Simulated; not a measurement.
CsCl (CsCl type, space group No. 221), the unnamed program at the PBEsol level (PAW), all energies at zero smearing, with the estimated change up to a 700 eV cutoff added, with one set of potentials and settings (totals compare only within such a set). Cell of 2 atoms (1 Cs, 1 Cl): -6650.522 eV.

| element | reference phase | E (eV/atom) |
|---|---|---|
| Cs | P6_3/mmc, 2 atoms in the cell | -5585.7977 |
| Cl | Cmce, 4 atoms in the cell | -1060.8120 |

Formation energy per atom, worked out: (-6650.522 − 1×(-5585.7977) − 1×(-1060.8120))/2 = -1.956 eV/atom (-189 kJ per mol of atoms), at 0 K, without zero-point energy or fitted corrections.

Measured, for comparison: ΔH_f (eV/atom) -2.29 [room temperature; 298 K; as given in McBride, Gordon, Reno, NASA TM-4513 (1993)] against -1.96. The calculation is for a static lattice.

Space group Pm-3m (CsCl type). Symmetry was held in the PBEsol relaxation. The references are the lowest solids computed at this level, not always the standard phases (solids in place of the gases). Scalar-relativistic: spin–orbit coupling is off unless named, which matters more the heavier the elements.

Potentials: the later of the program's two PAW sets.
